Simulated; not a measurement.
The input, for the program:

```yaml
crystal:
  periodic: [false, false, false]
  atoms:
    - {symbol: C, position_ang: [0.000000, 1.395248, 0.000000]}
    - {symbol: C, position_ang: [1.208320, 0.697624, 0.000000]}
    - {symbol: C, position_ang: [1.208320, -0.697624, 0.000000]}
    - {symbol: C, position_ang: [0.000000, -1.395248, 0.000000]}
    - {symbol: C, position_ang: [-1.208320, -0.697624, 0.000000]}
    - {symbol: C, position_ang: [-1.208320, 0.697624, 0.000000]}
    - {symbol: H, position_ang: [0.000000, 2.482360, 0.000000]}
    - {symbol: H, position_ang: [2.149787, 1.241180, 0.000000]}
    - {symbol: H, position_ang: [2.149787, -1.241180, 0.000000]}
    - {symbol: H, position_ang: [0.000000, -2.482360, 0.000000]}
    - {symbol: H, position_ang: [-2.149787, -1.241180, 0.000000]}
    - {symbol: H, position_ang: [-2.149787, 1.241180, 0.000000]}
basis:
  gaussian: {orbitals: cc-pVTZ}
magnetization: {spin_polarized: false}
correlation: {method: bccd_t, electrons: outside_noble_gas}
```

```sh
$ dft run in.yaml --threads 2 --pin off --events-out ev --progress --plain --max-ram 15360MiB --backend cuda --devices 0, --max-vram 18GiB
```

The program prints:

```
1524 factors; integrals over basis functions are off by at most 1.1e-3 eV
mean field evaluation 1: about -6275.8491 eV, gradient 3.5e1 eV
mean field evaluation 2: about -6276.2441 eV, gradient 3.5e1 eV
mean field evaluation 4: about -6279.7559 eV, gradient 4.4e0 eV
mean field evaluation 8: about -6279.8098 eV, gradient 5.9e-2 eV
mean field evaluation 16: about -6278.9206 eV, gradient 1.4e1 eV
mean field -6279.80986277 eV, -230.7787558488 hartree, gradient 1.7e-6 eV, S^2 0.000000; 0 other end points of the search recorded, 0 dependent functions left out; unrestricted orbitals would lower it
6 core orbitals not correlated: weight in the atoms' cores, before any rotation towards them, 1.000 or more for the frozen orbitals, at most 0.000 for the correlated occupied ones
reference -6279.80986277 eV, -230.7787558488 hartree; 15, 15 occupied and 243, 243 virtual orbitals, 1524 factors
second order -25.86659687 eV of doubles, -0.00000000 eV of singles
cycle   1  -25.69240175 eV  change    1.7e-1 eV  update   1.2e-1
cycle   2  -26.37219671 eV  change   -6.8e-1 eV  update   3.7e-2
cycle   3  -26.49963693 eV  change   -1.3e-1 eV  update   1.5e-2
cycle   4  -26.49428977 eV  change    5.3e-3 eV  update   4.5e-3
cycle   5  -26.49519221 eV  change   -9.0e-4 eV  update   1.7e-3
cycle   6  -26.49608447 eV  change   -8.9e-4 eV  update   3.6e-4
cycle   7  -26.49595887 eV  change    1.3e-4 eV  update   1.0e-4
cycle   8  -26.49600599 eV  change   -4.7e-5 eV  update   2.4e-5
cycle   9  -26.49602251 eV  change   -1.7e-5 eV  update   6.3e-6
perturbative correction -1.45933112 eV, -0.0536294296 hartree
Total energy: -6307.76521640 eV, -231.8060961460 hartree
```

Ran on 2 threads of AMD EPYC 7R13 with a shared H100 80 GB, shared host: 5.5 s wall, 1.2 GiB peak host memory.
